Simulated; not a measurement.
Input for the program: U-CCSD(T)/6-31G on H3Si (SMILES [SiH3]), 2S+1 = 2, a point of a bond scan (R = 1.335 Å).

Input:
```yaml
crystal:
  periodic: [false, false, false]
  atoms:
    - {symbol: Si, position_ang: [-0.00039066, 0.00003853, 0.08029000]}
    - {symbol: H, position_ang: [-0.51694478, 1.15934615, -0.33226842]}
    - {symbol: H, position_ang: [1.40562591, -0.14536868, -0.36778657]}
    - {symbol: H, position_ang: [-0.82581695, -1.14332879, -0.37816514]}
basis:
  gaussian:
    orbitals: 6-31G
magnetization: {spin_polarized: true, initial_magnetization: 1}
correlation: {method: ccsd_t, electrons: outside_noble_gas}
scf: {omitted_lower_state_checks: [cluster_reference]}
```

Output:

```
WARN dft: RAYON_NUM_THREADS=1 ignored (pool sized by the plan → 1); use --threads N
Functional definition: HF
these checks for a lower state are left out or cut short: cluster_reference
integrals: 0.00 GiB planned
236 factors; integrals over basis functions are off by at most 1.8e-4 eV
mean field: 0.04 GiB planned
mean field evaluation 1: about -7906.0633 eV, gradient 5.3e0 eV
mean field evaluation 2: about -7906.0655 eV, gradient 5.3e0 eV
mean field evaluation 4: about -7906.4270 eV, gradient 4.8e-1 eV
mean field evaluation 8: about -7906.4336 eV, gradient 6.4e-3 eV
mean field -7906.43362683 eV, -290.5560766129 hartree, gradient 1.7e-6 eV, S^2 0.755135; 0 other end points of the search recorded, 0 dependent functions left out
5 core orbitals not correlated
reference -7906.43362683 eV, -290.5560766129 hartree; 4, 3 occupied and 10, 11 virtual orbitals, 236 factors
second order -1.28937898 eV of doubles, -0.00000000 eV of singles
coupled cluster: 0.04 GiB planned
cycle   1  -1.63052213 eV  change   -3.4e-1 eV  update   4.7e-2
cycle   2  -1.79412436 eV  change   -1.6e-1 eV  update   1.9e-2
cycle   3  -1.80060510 eV  change   -6.5e-3 eV  update   4.9e-3
cycle   4  -1.80224604 eV  change   -1.6e-3 eV  update   1.7e-3
cycle   5  -1.80203141 eV  change    2.1e-4 eV  update   4.8e-4
cycle   6  -1.80215528 eV  change   -1.2e-4 eV  update   1.5e-4
cycle   7  -1.80222395 eV  change   -6.9e-5 eV  update   3.7e-5
cycle   8  -1.80219695 eV  change    2.7e-5 eV  update   1.2e-5
cycle   9  -1.80220272 eV  change   -5.8e-6 eV  update   3.5e-6
perturbative correction -0.01814158 eV, -0.0006666909 hartree
Total energy: -7908.25397113 eV, -290.6229730321 hartree
Checks for a lower state left out: cluster_reference
```

The run converged.

Cost: around 0.5 core-seconds (rough).
